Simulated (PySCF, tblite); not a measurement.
# Si2BH5: diradical character, part 3 of 4

tblite 0.8.0 and PySCF 2.14.0. Atoms count from 0.

## 12. Diradical character: CASSCF and SC-NEVPT2/def2-SVP (2,2), geometry of multiplicity 1

Job settings and geometry (Å):

```
{"job": {"kind": "cas", "basis": "def2-SVP", "active": "magnetic"}, "charge": 0, "high_spin_multiplicity": 3}
B      1.218080     0.047852     0.065453
Si     0.837514    -1.742376     0.231328
Si    -0.893325     0.168731    -0.224666
H      1.710295     1.133290    -0.079861
H      1.321612    -0.450023     1.280288
H     -0.854806     1.145421    -1.354274
H     -1.658371    -1.018174    -0.734849
H     -1.662783     0.734105     0.922951
```

Level: CASSCF and SC-NEVPT2/def2-SVP spin states, gas phase.

Standard output:

```text
start orbitals: natural orbitals of the high-spin HF determinant (converged)
active space: 2 electrons in 2 orbitals, 18 closed; orbitals optimised for multiplicities 3 1
macro   0  E = -605.1016168188  dE =  0.000e+00  |g| = 1.730e-01
macro   1  E = -605.1069652878  dE = -5.348e-03  |g| = 5.328e-02
macro   2  E = -605.1077716506  dE = -8.064e-04  |g| = 1.550e-02
macro   3  E = -605.1079554679  dE = -1.838e-04  |g| = 9.903e-03
macro   4  E = -605.1081031590  dE = -1.477e-04  |g| = 1.148e-02
macro   5  E = -605.1082286271  dE = -1.255e-04  |g| = 1.145e-02
macro   6  E = -605.1083313354  dE = -1.027e-04  |g| = 8.593e-03
macro   7  E = -605.1083950565  dE = -6.372e-05  |g| = 5.570e-03
macro   8  E = -605.1084241386  dE = -2.908e-05  |g| = 3.752e-03
macro   9  E = -605.1084334744  dE = -9.336e-06  |g| = 2.204e-03
macro  10  E = -605.1084367450  dE = -3.271e-06  |g| = 1.080e-03
macro  11  E = -605.1084377985  dE = -1.053e-06  |g| = 6.731e-04
macro  12  E = -605.1084382385  dE = -4.400e-07  |g| = 5.012e-04
macro  13  E = -605.1084384886  dE = -2.501e-07  |g| = 3.817e-04
macro  14  E = -605.1084386300  dE = -1.414e-07  |g| = 2.846e-04
macro  15  E = -605.1084386755  dE = -4.549e-08  |g| = 1.558e-04
CASSCF converged, mean energy = -605.1084386755
2S+1 = 3  root 0  E(CAS) = -605.05999131  E(NEVPT2) = -605.34230146  occupations 1.000 1.000
2S+1 = 1  root 0  E(CAS) = -605.15688605  E(NEVPT2) = -605.45178752  occupations 1.959 0.041
2S+1 = 1  root 1  E(CAS) = -604.96707406  E(NEVPT2) = -605.31348513  occupations 1.214 0.786
2S+1 = 1  root 2  E(CAS) = -604.81744118  E(NEVPT2) = -605.17678889  occupations 1.965 0.035
D(spin-spin) = 0.1242 cm-1, E/D = 0.186
D(spin-orbit) = 0.0259 cm-1, D(total) = 0.1497 cm-1, E/D = 0.154
```

Run time: 3 s. Hardware: 1 thread of Arm Neoverse N1, shared host; peak memory 0.36 GiB.

J and the spin gap of this run are not to be taken as properties: bonds changed.

## 13. Diradical character: CASSCF and SC-NEVPT2/def2-SVP (4,4), geometry of multiplicity 1

Settings changed since step 12:

```diff
@@ -1,2 +1,2 @@
-{"job": {"kind": "cas", "basis": "def2-SVP", "active": "magnetic"}, "charge": 0, "high_spin_multiplicity": 3}
+{"job": {"kind": "cas", "basis": "def2-SVP", "active": "natural", "max": 8}, "charge": 0, "high_spin_multiplicity": 3}
 B      1.218080     0.047852     0.065453
```

Method: CASSCF and SC-NEVPT2/def2-SVP spin states, gas phase.

Standard output:

```text
start orbitals: natural orbitals of the high-spin HF determinant (converged)
active space: 4 electrons in 4 orbitals, 17 closed; orbitals optimised for multiplicities 3 1
macro   0  E = -605.1167350853  dE =  0.000e+00  |g| = 1.587e-01
macro   1  E = -605.1228172732  dE = -6.082e-03  |g| = 4.527e-02
macro   2  E = -605.1242962690  dE = -1.479e-03  |g| = 2.231e-02
macro   3  E = -605.1246903691  dE = -3.941e-04  |g| = 1.436e-02
macro   4  E = -605.1249167504  dE = -2.264e-04  |g| = 1.112e-02
macro   5  E = -605.1250461535  dE = -1.294e-04  |g| = 9.894e-03
macro   6  E = -605.1251711170  dE = -1.250e-04  |g| = 7.947e-03
macro   7  E = -605.1252513729  dE = -8.026e-05  |g| = 6.350e-03
macro   8  E = -605.1253002426  dE = -4.887e-05  |g| = 4.239e-03
macro   9  E = -605.1253182866  dE = -1.804e-05  |g| = 2.415e-03
macro  10  E = -605.1253251447  dE = -6.858e-06  |g| = 1.765e-03
macro  11  E = -605.1253293563  dE = -4.212e-06  |g| = 1.614e-03
macro  12  E = -605.1253325891  dE = -3.233e-06  |g| = 1.393e-03
macro  13  E = -605.1253348894  dE = -2.300e-06  |g| = 1.071e-03
macro  14  E = -605.1253363592  dE = -1.470e-06  |g| = 8.209e-04
macro  15  E = -605.1253369600  dE = -6.008e-07  |g| = 5.117e-04
macro  16  E = -605.1253378493  dE = -8.893e-07  |g| = 4.754e-04
macro  17  E = -605.1253380899  dE = -2.406e-07  |g| = 4.366e-04
macro  18  E = -605.1253384247  dE = -3.348e-07  |g| = 2.270e-04
macro  19  E = -605.1253385325  dE = -1.078e-07  |g| = 1.814e-04
macro  20  E = -605.1253386401  dE = -1.077e-07  |g| = 2.125e-04
macro  21  E = -605.1253387280  dE = -8.784e-08  |g| = 2.158e-04
CASSCF converged, mean energy = -605.1253387280
2S+1 = 3  root 0  E(CAS) = -605.07560422  E(NEVPT2) = -605.34047232  occupations 1.954 1.012 0.988 0.046
2S+1 = 3  root 1  E(CAS) = -604.98711324  E(NEVPT2) = -605.26694878  occupations 1.702 1.240 0.771 0.287
2S+1 = 1  root 0  E(CAS) = -605.17507324  E(NEVPT2) = -605.44871278  occupations 1.961 1.953 0.054 0.032
2S+1 = 1  root 1  E(CAS) = -605.00398722  E(NEVPT2) = -605.30377458  occupations 1.975 1.260 0.735 0.029
2S+1 = 1  root 2  E(CAS) = -604.92041263  E(NEVPT2) = -605.21227055  occupations 1.697 1.234 0.867 0.202
D(spin-spin) = 0.1412 cm-1, E/D = 0.165
D(spin-orbit) = -0.0486 cm-1, D(total) = 0.1083 cm-1, E/D = 0.209
```

It took 2.1 s on 1 thread of Arm Neoverse N1, shared host; peak memory 0.36 GiB.

J and the spin gap of this run are not to be taken as properties: bonds changed.

## 14. Diradical character: CASSCF and SC-NEVPT2/def2-SVP (4,4), geometry of multiplicity 1

Settings changed since step 13:

```diff
@@ -1,2 +1,2 @@
-{"job": {"kind": "cas", "basis": "def2-SVP", "active": "natural", "max": 8}, "charge": 0, "high_spin_multiplicity": 3}
+{"job": {"kind": "cas", "basis": "def2-SVP", "active": "natural", "max": 6, "thr": 0.006, "orbitals": "low"}, "charge": 0, "high_spin_multiplicity": 3}
 B      1.218080     0.047852     0.065453
```

With the program's defaults for keys left out, this is: CASSCF and SC-NEVPT2/def2-SVP spin states, gas phase.

Standard output:

```text
start orbitals: natural orbitals of the high-spin HF determinant (converged)
active space: 4 electrons in 4 orbitals, 17 closed; orbitals optimised for multiplicities 1
macro   0  E = -605.1569970261  dE =  0.000e+00  |g| = 3.111e-01
macro   1  E = -605.1769401158  dE = -1.994e-02  |g| = 8.758e-02
macro   2  E = -605.1800309961  dE = -3.091e-03  |g| = 3.267e-02
macro   3  E = -605.1808553912  dE = -8.244e-04  |g| = 2.120e-02
macro   4  E = -605.1811680063  dE = -3.126e-04  |g| = 1.671e-02
macro   5  E = -605.1814658766  dE = -2.979e-04  |g| = 1.512e-02
macro   6  E = -605.1816420252  dE = -1.761e-04  |g| = 1.388e-02
macro   7  E = -605.1817676837  dE = -1.257e-04  |g| = 9.280e-03
macro   8  E = -605.1818100142  dE = -4.233e-05  |g| = 5.018e-03
macro   9  E = -605.1818245651  dE = -1.455e-05  |g| = 3.161e-03
macro  10  E = -605.1818303948  dE = -5.830e-06  |g| = 2.261e-03
macro  11  E = -605.1818328703  dE = -2.475e-06  |g| = 1.374e-03
macro  12  E = -605.1818336454  dE = -7.751e-07  |g| = 7.876e-04
macro  13  E = -605.1818339822  dE = -3.368e-07  |g| = 5.299e-04
macro  14  E = -605.1818341812  dE = -1.990e-07  |g| = 4.297e-04
macro  15  E = -605.1818342632  dE = -8.198e-08  |g| = 2.009e-04
CASSCF converged, mean energy = -605.1818342632
2S+1 = 3  root 0  E(CAS) = -604.99479800  E(NEVPT2) = -605.29294224  occupations 1.945 1.008 0.999 0.048
2S+1 = 3  root 1  E(CAS) = -604.97410221  E(NEVPT2) = -605.27984054  occupations 1.961 1.000 0.998 0.040
2S+1 = 1  root 0  E(CAS) = -605.18183426  E(NEVPT2) = -605.44732686  occupations 1.963 1.951 0.044 0.043
2S+1 = 1  root 1  E(CAS) = -604.92559408  E(NEVPT2) = -605.27237642  occupations 1.964 1.008 0.996 0.032
2S+1 = 1  root 2  E(CAS) = -604.82819953  E(NEVPT2) = -605.23458232  occupations 1.962 1.269 0.748 0.020
D(spin-spin) = -0.3128 cm-1, E/D = 0.058
D(spin-orbit) = -0.6014 cm-1, D(total) = -0.4443 cm-1, E/D = 0.230
```

Wall time 1.9 s (1 thread of Arm Neoverse N1, shared host); peak memory 0.36 GiB.

J and the spin gap of this run are not to be taken as properties: bonds changed; the orbitals were optimised for multiplicity 1 alone, so the other state lies too high.

## 15. Diradical character: HF/def2-SVP, geometry of multiplicity 1

Settings changed since step 14:

```diff
@@ -1,2 +1,2 @@
-{"job": {"kind": "cas", "basis": "def2-SVP", "active": "natural", "max": 6, "thr": 0.006, "orbitals": "low"}, "charge": 0, "high_spin_multiplicity": 3}
+{"job": {"kind": "bs", "xc": "HF", "basis": "def2-SVP", "rks": true, "grid": 1}, "charge": 0, "high_spin_multiplicity": 3}
 B      1.218080     0.047852     0.065453
```

With the program's defaults for keys left out, this is: HF/def2-SVP high-spin, broken-symmetry and restricted single points, gas phase.

Standard output:

```text
high-spin state, multiplicity 3
final grid: 61920 points
cycle   1  E = -605.0066636515  dE =  2.000e-01  |g| = 2.108e-01  |ddm| = 2.171e+00
cycle   2  E = -605.0600925701  dE = -5.343e-02  |g| = 7.365e-02  |ddm| = 6.690e-01
cycle   3  E = -605.0681052058  dE = -8.013e-03  |g| = 2.999e-02  |ddm| = 2.502e-01
cycle   4  E = -605.0699203247  dE = -1.815e-03  |g| = 1.281e-02  |ddm| = 1.302e-01
cycle   5  E = -605.0704360617  dE = -5.157e-04  |g| = 8.108e-03  |ddm| = 6.249e-02
cycle   6  E = -605.0707320205  dE = -2.960e-04  |g| = 4.738e-03  |ddm| = 4.920e-02
cycle   7  E = -605.0708722873  dE = -1.403e-04  |g| = 2.259e-03  |ddm| = 4.119e-02
cycle   8  E = -605.0709057401  dE = -3.345e-05  |g| = 1.134e-03  |ddm| = 2.038e-02
cycle   9  E = -605.0709141556  dE = -8.416e-06  |g| = 5.516e-04  |ddm| = 9.923e-03
cycle  10  E = -605.0709161724  dE = -2.017e-06  |g| = 2.739e-04  |ddm| = 5.031e-03
cycle  11  E = -605.0709166730  dE = -5.006e-07  |g| = 1.687e-04  |ddm| = 2.499e-03
cycle  12  E = -605.0709169235  dE = -2.505e-07  |g| = 1.331e-04  |ddm| = 1.616e-03
cycle  13  E = -605.0709171325  dE = -2.090e-07  |g| = 1.104e-04  |ddm| = 1.580e-03
cycle  14  E = -605.0709174155  dE = -2.830e-07  |g| = 7.620e-05  |ddm| = 2.858e-03
cycle  15  E = -605.0709175980  dE = -1.826e-07  |g| = 4.053e-05  |ddm| = 3.300e-03
cycle  16  E = -605.0709176348  dE = -3.677e-08  |g| = 2.356e-05  |ddm| = 1.492e-03
cycle  17  E = -605.0709176425  dE = -7.696e-09  |g| = 1.740e-05  |ddm| = 5.507e-04
converged SCF energy = -605.0709176425

broken-symmetry state, M_S = 0, start: spins of the second site flipped
final grid: 30368 points
cycle   1  E = -605.1080718751  dE = -6.088e-02  |g| = 7.808e-02  |ddm| = 5.036e-01
cycle   2  E = -605.1289968968  dE = -2.093e-02  |g| = 4.834e-02  |ddm| = 2.829e-01
cycle   3  E = -605.1424208078  dE = -1.342e-02  |g| = 2.933e-02  |ddm| = 2.979e-01
cycle   4  E = -605.1472355828  dE = -4.815e-03  |g| = 2.076e-02  |ddm| = 1.660e-01
cycle   5  E = -605.1509033285  dE = -3.668e-03  |g| = 1.219e-02  |ddm| = 2.146e-01
cycle   6  E = -605.1522789654  dE = -1.376e-03  |g| = 8.000e-03  |ddm| = 1.465e-01
cycle   7  E = -605.1528579684  dE = -5.790e-04  |g| = 5.412e-03  |ddm| = 9.537e-02
cycle   8  E = -605.1532236545  dE = -3.657e-04  |g| = 3.297e-03  |ddm| = 9.363e-02
cycle   9  E = -605.1533427978  dE = -1.191e-04  |g| = 1.782e-03  |ddm| = 4.825e-02
cycle  10  E = -605.1533754190  dE = -3.262e-05  |g| = 1.018e-03  |ddm| = 2.912e-02
cycle  11  E = -605.1533826518  dE = -7.233e-06  |g| = 7.108e-04  |ddm| = 8.307e-03
cycle  12  E = -605.1533869022  dE = -4.250e-06  |g| = 4.885e-04  |ddm| = 7.165e-03
cycle  13  E = -605.1533895757  dE = -2.673e-06  |g| = 2.649e-04  |ddm| = 7.091e-03
cycle  14  E = -605.1533901463  dE = -5.706e-07  |g| = 1.719e-04  |ddm| = 2.703e-03
cycle  15  E = -605.1533903906  dE = -2.443e-07  |g| = 1.102e-04  |ddm| = 1.707e-03
cycle  16  E = -605.1533904650  dE = -7.438e-08  |g| = 7.581e-05  |ddm| = 9.185e-04
cycle  17  E = -605.1533905288  dE = -6.383e-08  |g| = 3.725e-05  |ddm| = 9.762e-04
cycle  18  E = -605.1533905439  dE = -1.509e-08  |g| = 2.031e-05  |ddm| = 4.486e-04
cycle  19  E = -605.1533905482  dE = -4.298e-09  |g| = 1.163e-05  |ddm| = 2.357e-04
converged SCF energy = -605.1533905482

<S^2> high spin = 2.0603, broken symmetry = 0.0000
E(HS) - E(BS) = 18100.71 cm-1
J_noodleman = -18100.71 cm-1
J_unprojected = -9050.36 cm-1
J_yamaguchi = -8785.27 cm-1

restricted closed-shell singlet
final grid: 30368 points
cycle   1  E = -605.1505754547  dE = -1.673e-02  |g| = 7.368e-02  |ddm| = 5.398e-01
cycle   2  E = -605.1528107889  dE = -2.235e-03  |g| = 3.321e-02  |ddm| = 1.991e-01
cycle   3  E = -605.1532926808  dE = -4.819e-04  |g| = 8.237e-03  |ddm| = 6.874e-02
cycle   4  E = -605.1533771403  dE = -8.446e-05  |g| = 2.957e-03  |ddm| = 4.958e-02
cycle   5  E = -605.1533868833  dE = -9.743e-06  |g| = 1.226e-03  |ddm| = 1.395e-02
cycle   6  E = -605.1533902696  dE = -3.386e-06  |g| = 3.370e-04  |ddm| = 7.763e-03
cycle   7  E = -605.1533905182  dE = -2.486e-07  |g| = 1.174e-04  |ddm| = 1.840e-03
cycle   8  E = -605.1533905471  dE = -2.892e-08  |g| = 3.781e-05  |ddm| = 6.526e-04
cycle   9  E = -605.1533905498  dE = -2.679e-09  |g| = 9.413e-06  |ddm| = 2.444e-04
converged SCF energy = -605.1533905498
```

It took 1.9 s on 1 thread of Arm Neoverse N1, shared host; peak memory 0.36 GiB.

The broken-symmetry state collapsed to a closed shell, so its J has no meaning.

J and the spin gap of this run are not to be taken as properties: bonds changed.

From this job:

| quantity | value |
| --- | --- |
| closed shell less high spin | -51.8 kcal/mol |

## 16. Diradical character: BHandHLYP/def2-SVP, geometry of multiplicity 1

Settings changed since step 15:

```diff
@@ -1,2 +1,2 @@
-{"job": {"kind": "bs", "xc": "HF", "basis": "def2-SVP", "rks": true, "grid": 1}, "charge": 0, "high_spin_multiplicity": 3}
+{"job": {"kind": "bs", "xc": "BHandHLYP", "basis": "def2-SVP", "rks": true, "grid": 1}, "charge": 0, "high_spin_multiplicity": 3}
 B      1.218080     0.047852     0.065453
```

Level: BHandHLYP/def2-SVP high-spin, broken-symmetry and restricted single points, gas phase.

Standard output:

```text
high-spin state, multiplicity 3
final grid: 30368 points
cycle   1  E = -606.4280176795  dE = -7.468e-03  |g| = 2.571e-02  |ddm| = 2.730e-01
cycle   2  E = -606.4287046710  dE = -6.870e-04  |g| = 1.578e-02  |ddm| = 8.372e-02
cycle   3  E = -606.4289657064  dE = -2.610e-04  |g| = 5.900e-03  |ddm| = 3.383e-02
cycle   4  E = -606.4290713986  dE = -1.057e-04  |g| = 3.060e-03  |ddm| = 2.606e-02
cycle   5  E = -606.4291078677  dE = -3.647e-05  |g| = 1.551e-03  |ddm| = 1.619e-02
cycle   6  E = -606.4291262424  dE = -1.837e-05  |g| = 7.035e-04  |ddm| = 1.571e-02
cycle   7  E = -606.4291319043  dE = -5.662e-06  |g| = 5.642e-04  |ddm| = 8.416e-03
cycle   8  E = -606.4291368935  dE = -4.989e-06  |g| = 4.483e-04  |ddm| = 9.234e-03
cycle   9  E = -606.4291432725  dE = -6.379e-06  |g| = 2.835e-04  |ddm| = 1.690e-02
cycle  10  E = -606.4291460721  dE = -2.800e-06  |g| = 1.254e-04  |ddm| = 1.492e-02
cycle  11  E = -606.4291464632  dE = -3.910e-07  |g| = 4.627e-05  |ddm| = 6.162e-03
cycle  12  E = -606.4291464904  dE = -2.727e-08  |g| = 2.600e-05  |ddm| = 1.385e-03
cycle  13  E = -606.4291464939  dE = -3.497e-09  |g| = 1.229e-05  |ddm| = 3.972e-04
converged SCF energy = -606.4291464939

broken-symmetry state, M_S = 0, start: spins of the second site flipped
final grid: 30368 points
cycle   1  E = -606.4957066085  dE = -7.838e-02  |g| = 7.036e-02  |ddm| = 6.899e-01
cycle   2  E = -606.5141919677  dE = -1.849e-02  |g| = 3.938e-02  |ddm| = 3.086e-01
cycle   3  E = -606.5203762797  dE = -6.184e-03  |g| = 2.952e-02  |ddm| = 1.551e-01
cycle   4  E = -606.5253597724  dE = -4.983e-03  |g| = 1.706e-02  |ddm| = 1.867e-01
cycle   5  E = -606.5270789912  dE = -1.719e-03  |g| = 1.031e-02  |ddm| = 1.197e-01
cycle   6  E = -606.5277152564  dE = -6.363e-04  |g| = 3.391e-03  |ddm| = 1.059e-01
cycle   7  E = -606.5277640625  dE = -4.881e-05  |g| = 1.408e-03  |ddm| = 2.670e-02
cycle   8  E = -606.5277720174  dE = -7.955e-06  |g| = 6.793e-04  |ddm| = 7.468e-03
cycle   9  E = -606.5277744470  dE = -2.430e-06  |g| = 2.850e-04  |ddm| = 4.694e-03
cycle  10  E = -606.5277748688  dE = -4.218e-07  |g| = 1.426e-04  |ddm| = 1.769e-03
cycle  11  E = -606.5277749895  dE = -1.206e-07  |g| = 6.553e-05  |ddm| = 1.018e-03
cycle  12  E = -606.5277750171  dE = -2.766e-08  |g| = 2.907e-05  |ddm| = 5.374e-04
cycle  13  E = -606.5277750210  dE = -3.864e-09  |g| = 1.705e-05  |ddm| = 1.910e-04
converged SCF energy = -606.5277750210

<S^2> high spin = 2.0132, broken symmetry = 0.0000
E(HS) - E(BS) = 21646.46 cm-1
J_noodleman = -21646.46 cm-1
J_unprojected = -10823.23 cm-1
J_yamaguchi = -10752.07 cm-1

restricted closed-shell singlet
final grid: 30368 points
cycle   1  E = -606.5219694068  dE = -6.399e-03  |g| = 1.207e-01  |ddm| = 5.091e-01
cycle   2  E = -606.5222722572  dE = -3.029e-04  |g| = 1.197e-01  |ddm| = 3.133e-01
cycle   3  E = -606.5277197175  dE = -5.447e-03  |g| = 1.079e-02  |ddm| = 1.648e-01
cycle   4  E = -606.5277710421  dE = -5.132e-05  |g| = 2.429e-03  |ddm| = 2.127e-02
cycle   5  E = -606.5277747191  dE = -3.677e-06  |g| = 4.878e-04  |ddm| = 9.903e-03
cycle   6  E = -606.5277749680  dE = -2.489e-07  |g| = 1.759e-04  |ddm| = 1.598e-03
cycle   7  E = -606.5277750140  dE = -4.600e-08  |g| = 7.684e-05  |ddm| = 7.302e-04
cycle   8  E = -606.5277750218  dE = -7.830e-09  |g| = 1.314e-05  |ddm| = 3.657e-04
converged SCF energy = -606.5277750218
```

Wall time 9.1 s (1 thread of Arm Neoverse N1, shared host); peak memory 0.36 GiB.

The broken-symmetry state collapsed to a closed shell, so its J has no meaning.

J and the spin gap of this run are not to be taken as properties: bonds changed.

From this job:

| quantity | value |
| --- | --- |
| closed shell less high spin | -61.9 kcal/mol |

(Part 3 of 4 ends here.)
